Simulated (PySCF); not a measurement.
**CCSDT/STO-3G run of SiH4S (sulfanylsilane)**

Aim: the vertical ionisation energy of SiH4S (sulfanylsilane) at CCSDT/STO-3G, from 2 runs. 

The results are computed with PySCF 2.14.0.

6 further runs of the same task are left out: 6 set aside as unsound or not needed.

## (1) The structure to begin with

SiH4S has 6 atoms, charge 0, and is taken as a singlet. As SMILES, `[SiH3]S`. The shape is that of a PBE0-D4/def2-TZVP optimisation.

Bond lengths: Si1–S2 2.137 Å, Si1–H3 1.485 Å, Si1–H4 1.482 Å, Si1–H5 1.485 Å, S2–H6 1.344 Å. Angles: Si1–S2–H6 94.7°, S2–Si1–H3 111.6°, S2–Si1–H4 104.8°, S2–Si1–H5 111.6°, H3–Si1–H4 110.0°, H3–Si1–H5 108.8°, H4–Si1–H5 110.0°.

## (2) The energy at CCSDT/STO-3G

File job.py:

```python
from pyscf import gto, scf, cc

mol = gto.M(
    atom=[
    ('Si', (-0.169800, -0.263400, -0.436000)),
    ('S', (0.907300, -0.012600, 1.392800)),
    ('H', (-1.629800, -0.074300, -0.241600)),
    ('H', (0.108600, -1.658300, -0.852500)),
    ('H', (0.299800, 0.681200, -1.481100)),
    ('H', (0.526100, 1.263300, 1.572300)),
],
    charge=0,
    spin=0,
    max_memory=1860,
    basis='sto-3g',
    verbose=3,
)

mf = scf.RHF(mol)
mf.conv_tol = 1e-10
mf.kernel()
if not mf.converged:
    mf = mf.newton().run(mf.mo_coeff, mf.mo_occ)

mycc = cc.CCSDT(mf, frozen=10)
mycc.kernel()
energy = mycc.e_tot
print('E = %.10f Eh' % energy)
```

Run with:

```bash
$ OMP_NUM_THREADS=1 python job.py
```

Standard output:

```text
converged SCF energy = -681.110713513736
_make_eris_incore_RCCSDT

WARN: A large `blksize` is being used, which may cause large memory consumption
      for storing contraction intermediates. If memory is sufficient, consider using
      `pyscf.cc.rccsdt_highm.RCCSDT` instead.

RCCSDT converged
E(RCCSDT) = -681.2055508985501   E_corr = -0.09483738481364941
E_corr(same-spin) = -0.00256590857993608
E_corr(oppo-spin) = -0.0922714762337133
E = -681.2055508986 Eh
```

Run time: 0.76 s. Hardware: 1 thread of Arm Neoverse V2, shared host; peak memory 0.1 GiB.

## (3) The doublet cation, same level

File job.py:

```python
from pyscf import gto, cc

mol = gto.M(
    atom='''
Si  -0.169800  -0.263400  -0.436000
S    0.907300  -0.012600   1.392800
H   -1.629800  -0.074300  -0.241600
H    0.108600  -1.658300  -0.852500
H    0.299800   0.681200  -1.481100
H    0.526100   1.263300   1.572300
''',
    charge=1,
    basis='sto-3g',
    max_memory=1860,
    spin=1,
    verbose=4,
)

myscf = mol.UHF()
myscf.conv_tol = 1e-10
myscf.kernel()
if not myscf.converged:
    myscf = myscf.newton().run(myscf.mo_coeff, myscf.mo_occ)

mycc = cc.CCSDT(myscf, frozen=10)
mycc.kernel()
e_final = mycc.e_tot
print('Final energy', e_final)
```

Run with:

```bash
$ OMP_NUM_THREADS=1 python job.py
```

Standard output:

```text
PySCF version 2.14.0

[INPUT] num. atoms = 6
[INPUT] num. electrons = 33
[INPUT] charge = 1
[INPUT] spin (= nelec alpha-beta = 2S) = 1
[INPUT] symmetry False subgroup None
[INPUT] Mole.unit = angstrom
[INPUT] Symbol           X                Y                Z      unit          X                Y                Z       unit  Magmom
[INPUT]  1 Si    -0.169800000000  -0.263400000000  -0.436000000000 AA   -0.320875495951  -0.497753861210  -0.823920590310 Bohr   0.0
[INPUT]  2 S      0.907300000000  -0.012600000000   1.392800000000 AA    1.714548512818  -0.023810549170   2.632010546294 Bohr   0.0
[INPUT]  3 H     -1.629800000000  -0.074300000000  -0.241600000000 AA   -3.079875637816  -0.140406651055  -0.456557831695 Bohr   0.0
[INPUT]  4 H      0.108600000000  -1.658300000000  -0.852500000000 AA    0.205224257128  -3.133732832366  -1.610991521192 Bohr   0.0
[INPUT]  5 H      0.299800000000   0.681200000000  -1.481100000000 AA    0.566539892145   1.287281436054  -2.798873363093 Bohr   0.0
[INPUT]  6 H      0.526100000000   1.263300000000   1.572300000000 AA    0.994184914134   2.387291013163   2.971216385654 Bohr   0.0

nuclear repulsion = 89.2386347018964
number of shells = 14
number of NR pGTOs = 66
number of NR cGTOs = 22
basis = sto-3g
ecp = {}

[... 69 lines left out ...]
converged SCF energy = -680.89529635501  <S^2> = 0.7569729  2S+1 = 2.0069608
[... 17 lines left out ...]
WARN: A large `blksize_v_aaa` is being used, which may cause large memory consumption
[... 3 lines left out ...]
WARN: A large `blksize_v_aab` is being used, which may cause large memory consumption
[... 10 lines left out ...]
Init t2, MP2 energy = -0.0618355866788431
[... 16 lines left out ...]
UCCSDT converged
[... 3 lines left out ...]
Final energy -680.9884783717655
```

It took 1.4 s on 1 thread of Arm Neoverse V2, shared host; peak memory 0.12 GiB.

## (4) Summary of results

At CCSDT/STO-3G, 10 core orbitals frozen:

| quantity | value |
| --- | --- |
| singlet SiH4S: total energy | -681.20555 Eh |
| singlet SiH4S: dipole moment (Hartree–Fock density) | 1.19 D |
| singlet SiH4S: HOMO energy (Hartree–Fock orbitals) | -7.12 eV |
| singlet SiH4S: LUMO energy (Hartree–Fock orbitals) | 10.84 eV |
| singlet SiH4S: HOMO–LUMO gap (Hartree–Fock orbitals) | 17.96 eV |
| singlet SiH4S: correlation energy (10 core orbitals frozen) | -94.8 mEh |
| singlet SiH4S: T1 diagnostic | 0.005 |
| doublet cation: total energy | -680.98848 Eh |
| doublet cation: HOMO energy (Hartree–Fock orbitals) (highest over α and β) | -17.49 eV |
| doublet cation: LUMO energy (Hartree–Fock orbitals) (lowest over α and β) | -4.61 eV |
| doublet cation: correlation energy (10 core orbitals frozen) | -93.2 mEh |
| doublet cation: ⟨S²⟩ of the reference determinant | 0.757 |
| doublet cation: T1 diagnostic | 0.011 |
| vertical ionisation energy (to the doublet cation) | 5.907 eV |

What this shows: The vertical ionisation energy comes to 5.91 eV (570 kJ/mol). In a minimal basis such a difference can be off by several eV, whatever the method. Mulliken charges (singlet SiH4S) of the mean-field density run from -0.15 on H3 to +0.58 on Si1. Mulliken charges (doublet cation) of the mean-field density run from -0.07 on H4 to +0.62 on Si1.
